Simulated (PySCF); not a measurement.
Order these species by their calculated properties.

Each SMILES stands for a single optimised conformer of the isolated species, non-relativistic unless stated; the electronic structure was computed with PySCF and density fitting.

The conformers computed, where there is a choice (atom-mapped SMILES and torsion angles):
- `[CH2:1]=[CH:2][CH2:3][Si@H:4]([SiH3:5])[SiH2:6][Cl:7]`: C1–C2–C3–Si4 -105°, C2–C3–Si4–Si5 -60°, C3–Si4–Si6–Cl7 162°
- `[SiH3:1][C@@H:2]1[CH2:3][CH2:4][Si@H:5]1[SiH2:6][Cl:7]`: C4–Si5–Si6–Cl7 72°
- `[SiH3:1][C@@H:2]1[CH2:3][CH2:4][Si@@H:5]1[SiH2:6][Cl:7]`: C4–Si5–Si6–Cl7 174°
- `[SiH3:1][CH2:2][C@@H:3]1[CH2:4][Si@H:5]([Cl:6])[SiH2:7]1`: Si1–C2–C3–C4 -173°
- `[SiH3:1][CH2:2][C@@H:3]1[CH2:4][Si@@H:5]([Cl:6])[SiH2:7]1`: Si1–C2–C3–C4 -174°
- `[O:1]=[CH:2][c:3]1[p:4][cH:5][cH:6][s:7]1`: O1–C2–C3–P4 0°
- `[CH3:1][O:2][C:3]1=[C:4]([F:5])[CH2:6][O:7][C:8]1=[O:9]`: C1–O2–C3–C4 0°

Problem. Rank by electronic spatial extent ⟨r²⟩ about the centre of nuclear charge, lowest first (B3LYP/def2-SVPD at GFN2-xTB geometries).
A. `[SiH3][C@@H]1CC[Si@H]1[SiH2]Cl`
B. `[SiH3]C[C@@H]1C[Si@@H](Cl)[SiH2]1`
C. `Cl[SiH2][Si@H]1CC[C@H]1[SiH3]`
D. `[Si@@H]1(C[C@H]([SiH2]1)C[SiH3])Cl`
E. `[Si@H]([SiH2]Cl)([SiH3])CC=C`

Solution. C (2069 bohr²), A (2125 bohr²), B (2314 bohr²), D (2340 bohr²), E (2353 bohr²).

Problem. Rank by smallest rotational constant, lowest first (GFN2-xTB).
A. `FF` (F2)
B. `COC1=C(F)COC1=O` (C5H5FO3)
C. `[SiH3][C@@H]1CC[Si@H]1[SiH2]Cl` (C3H11ClSi3)
D. `O=Cc1pccs1` (C4H3OPS)

Solution. C (0.565 GHz), B (0.978 GHz), D (1.131 GHz), A (27.012 GHz).

Problem. Give the two extremes of that set in cm⁻¹.

Solution. `[SiH3][C@@H]1CC[Si@H]1[SiH2]Cl`: 0.0188 cm⁻¹; `FF` (F2): 0.9010 cm⁻¹.

Cost: 8 timed runs behind this (inputs of 2 to 18 atoms) needed 0.9 s to 1.7 min of wall time each (median 60 s), on one thread of Arm Neoverse N1 or Arm Neoverse V1 (where recorded). Some hosts were shared with other jobs, which can slow a run.
